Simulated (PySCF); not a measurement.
# Partners of carbon dioxide

Gas-phase complexes of carbon dioxide, each in one structure from a short search with a few starts, optimised by PBE0-D3(BJ)/def2-SVPD; other ways of binding may lie lower. Energies in kcal/mol, wB97M-D3(BJ)/def2-SVPD, counterpoise-corrected (PySCF): interaction is complex less parts frozen as they stand in it, binding adds what it costs to deform them. Contacts are written partner···carbon dioxide; electrostatic, Pauli and orbital are terms of the uncorrected same energy, whose rest is dispersion or correlation.

3 other partners are left out, for which the search missed the form known or expected to bind best.

Frequency runs check only 2 of the 4 structures; these show no clear imaginary mode. 1 further partner within 0.25 kcal/mol of a listed one is not ranked.

(1) Order these partners of carbon dioxide by binding energy, strongest first: dimethyl sulfide, C2HF, dimethyl ether, MgCl2.

Results:

(1) MgCl2 (-10.3), dimethyl ether (-3.9), dimethyl sulfide (-3.0), C2HF (-0.6).
```csv
partner,contact,distance (Å),binding,interaction,electrostatic,Pauli,orbital
MgCl2,Mg···O,2.17,-10.3,-12.7,-19.1,19.3,-12.3
dimethyl ether,O···C,2.67,-3.9,-4.1,-6.4,5.3,-2.2
dimethyl sulfide,S···C,3.26,-3.0,-3.1,-5.0,4.7,-1.8
C2HF,F···C,3.15,-0.6,-0.6,-0.5,0.7,-0.5
```

Timing: 7 timed runs behind this (inputs of 6 to 12 atoms) needed 22 s to 5.9 min of wall time each (median 32 s), on one thread of various AMD EPYC, Arm Neoverse and Intel Xeon processors. The hosts were shared with other jobs, which can slow a run.
